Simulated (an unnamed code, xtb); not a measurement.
PBE against CCSD(T) for NH3, multiplicity 1. Each level is taken at its own relaxed geometries (xtb for GFN-FF, GFN2-xTB; the unnamed code for the rest; where no basis is named, def2-TZVP; correlated levels with the program's default frozen cores; DFT functionals carry a dispersion term only where D3 is named; B3LYP without a tag has the VWN-RPA local term).

The structure compared is the lowest at CCSD(T) among those that both levels reach and that pass the checks made (modes over 15 cm⁻¹, clear bonding, no singlet with degenerate open orbitals and, where defined, T1 under 0.022 for singlets or 0.03 for open shells and <S²> within 0.1 of the pure value). Its geometry at CCSD(T):

```xyz
4

N      0.0000     0.0000    -0.1483
H      0.9406     0.0000     0.2350
H     -0.4703     0.8146     0.2350
H     -0.4703    -0.8146     0.2350
```
Charge 0, spin multiplicity 1.

```
quantity                                                                        GFN-FF  GFN2-xTB  B3LYP/6-31G*     HF    PBE  CAM-B3LYP    MP2  CCSD(T)  PBE − CCSD(T)
------------------------------------------------------------------------------  ------  --------  ------------  -----  -----  ---------  -----  -------  -------------
D3h saddle (trigonal planar; mode on H atoms) above the C3v minimum (kcal/mol)       -       6.1           6.4    4.8    5.0        4.1    5.0      5.5           -0.5
mean N–H bond (Å)                                                                1.004     1.013         1.019  0.999  1.022      1.012  1.013    1.016         +0.007
highest mode (cm⁻¹)                                                                  -      3477          3568   3806   3505       3626   3643     3581            -76
harmonic zero-point energy (kcal/mol)                                                -     21.05         21.67  22.84  20.96      21.59  21.73    21.53          -0.57
```

A dash: that level gave no like point that passes the checks, or, for GFN-FF, its modes and saddle points are not compared.

Energy differences are electronic, without zero-point terms. The ab initio and DFT runs are restricted. Only some starts were tried; other isomers or loose complexes may lie lower. Modes are matched by rank, not by symmetry. 

CCSD(T) is a level with limits of its own, so these are differences from it and not errors. Differences are taken before rounding.
GFN-FF builds its bonding topology from the geometry at which each relaxation starts.
Bonds are judged by distance (1.2 times the sum of covalent radii, 1.32 for bridging hydrogen, 1.5 where pieces are held stiffly; atoms across a flat four-ring of two O, N, S or halogen bridges, and doubly bridged s-block atoms, are not joined).
